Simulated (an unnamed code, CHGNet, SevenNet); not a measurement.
## How the formation enthalpy of CsCl-type CsAu moves with the method

No measured value is used here.

| level (code) | value (eV/atom) |
|---|---|
| CHGNet 0.3.0 | -0.273 |
| SevenNet-0 | -0.324 |
| SevenNet-l3i5 | -0.309 |
| PBEsol (unnamed code) | … |
| r²SCAN (unnamed code) | -0.359 |

Some entries are withheld; supply them.


- PBEsol (unnamed code), value (eV/atom): -0.171

Density-functional levels without +SOC have no spin–orbit coupling, which shifts binding energies of heavy elements. Each level is taken at its own relaxed cell. The unnamed code's density-functional and Hartree–Fock values are scalar-relativistic unless marked +SOC, with PAW data made under PBE.

Machine-learned potentials (CHGNet 0.3.0, SevenNet-0, SevenNet-l3i5) are trained on DFT data: a solid inside that data is no test of them.
